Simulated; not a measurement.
Results of PBE (PAW) for bcc W.

A relaxed, unreconstructed slab of the (110) face has 6 atoms, two equal faces of 7.167 Å² each and an energy of -62306.0336 eV. A bulk cell of 2 atoms with the same orientation and in-plane k mesh has -20769.6463 eV. Energies are extrapolated to zero smearing.

Run with plane-wave cutoff 500 eV, 22×22×1 k mesh (along the axes of the cell as run), Fermi–Dirac smearing 0.1 eV, scalar-relativistic PAW data made under PBE.

Worked out: γ = (E_slab − N E_bulk per atom)/2A = [-62306.0336 − 6 × (-20769.6463/2)]/(2 × 7.167) = 0.2027 eV/Å². With 16.022 J/m² per eV/Å² this is 3.25 J/m², or 1.45 eV per surface cell and face.
